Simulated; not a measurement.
Structure relaxation of Nb3Ru

Theory: DFT PBE, scalar-relativistic, plane waves, PAW.

Nb3Ru was placed on the Cu3Au (L1_2) structure type (Pm-3m, No. 221), with Ru in place of Au, Nb in place of Cu, at a guessed volume.

Input of the last, converged step (default PAW datasets):

```yaml
crystal:
  lattice:
    - [4.1054543245, 0.0, 0.0]
    - [0.0, 4.1054543245, 0.0]
    - [0.0, 0.0, 4.1054543245]
  atoms:
    - { symbol: Nb, position: [0.0, 0.5, 0.5] }
    - { symbol: Nb, position: [0.5, 0.0, 0.5] }
    - { symbol: Nb, position: [0.5, 0.5, 0.0] }
    - { symbol: Ru, position: [0.0, 0.0, 0.0] }
basis:
  ecutwfc: 420
kpoints:
  mp_grid: { grid: [12, 12, 12] }
hamiltonian:
  xc: pbe
scf:
  occupations: { method: gaussian, width: 0.1 }
output:
  forces: true
  stress: true
  eigenvalues: true
relax:
  adjacent_minimum: "off"
  f_tol: 0.01
  max_steps: 80
  cell: { stress_tol: 0.05 }
```

Launched as:

```bash
dft run input.yaml --threads 1 --pin off --max-ram 2560MiB --backend cpu --events-out ev --progress --plain --runs-dir out
```

It took 38 s on 1 thread of Arm Neoverse V2 (shared host), peak memory 0.44 GiB.

The program printed at the end:

```
SCF converged after 7 iterations
Free energy (F): -19534.962939 eV
Harris-Foulkes:  -19534.962939 eV  (|F-HF|=3.64e-12)
Internal energy: -19534.932605 eV  (E = F + TS)
E sigma→0 (E₀):  -19534.947772 eV
Entropy (-TS):   -0.030334 eV (-7.583 meV/atom)
Fermi energy:    18.592075 eV
--- Per-component energies (eV) ---
  E_band       = -301.402497
  E_kinetic    = 1698.811438
  E_local      = -3570.575806  (includes V_loc(G=0)·N_el)
  E_nonlocal   = 702.528510
  E_hartree    = 1145.419381
  E_xc         = -717.119218
  E_vxc        = -877.931828  (∫ρ·V_xc dr)
  E_paw        = -12681.078480  (= ΣΔE_a)
  E_vpaw       = -545.073425  (= ΣTr[D̂ρ^β])
  E_aug_tail   = -0.000148  (compensation charges beyond the density's cutoff)
  E_ewald      = -6112.918283
  E_smearing   = -0.030334  (= −TS)
  E_closure    =  0.000000  (closes the sum)
  Σ components = -19534.962939   (vs F -19534.962939, Δ=0.00e0)
--- Forces (eV/Å), atoms counted from 1 ---
  atom   1  Nb     0.00000000     0.00000000     0.00000000
  atom   2  Nb     0.00000000     0.00000000     0.00000000
  atom   3  Nb     0.00000000     0.00000000     0.00000000
  atom   4  Ru     0.00000000     0.00000000     0.00000000
  max |Σ_I F_I| component: 1.95e-29 eV/Å
--- Stress (GPa, compression-positive) ---
       -0.005866       0.000000       0.000000
        0.000000      -0.005866       0.000000
        0.000000       0.000000      -0.005866
  P = ⅓ Tr σ = -0.0059 GPa (-0.059 kbar)
--- Relaxed structure (3 steps of the walk, 2 accepted, 1 SCFs on fresh bases) ---
  F+E_penalty+E_count = -19534.96293932 eV   max|allowed force component| = 9.861e-30 eV/Å   (the final SCF, on the basis selected at the relaxed cell)
  cell:  # Å, volume = 69.0083 Å³
    - [4.101730, 0.000000, 0.000000]
    - [0.000000, 4.101730, 0.0]
    - [0.000000, 0.0, 4.101730]
  atoms:
    - { symbol: Nb, position: [0.000000, 0.5, 0.5] }
    - { symbol: Nb, position: [0.5, 0.000000, 0.5] }
    - { symbol: Nb, position: [0.5, 0.5, 0.000000] }
    - { symbol: Ru, position: [0.000000, 0.000000, 0.000000] }
```

Total energies depend on the potentials used, so only differences within one code and one set of settings carry meaning.

The result has space group Pm-3m (No. 221). Nb is coordinated by 4 Ru at 2.90 Å and 8 Nb at 2.90 Å; Ru has 12 Nb at 2.90 Å.

Against the elements it lies at 0.15 eV/atom. The zero of energy is the elements' standard structures at the same level; no fitted shifts are applied.

For metals, differences of a few meV/atom aren't resolved.

A structure relaxed within its symmetry needn't be a true minimum.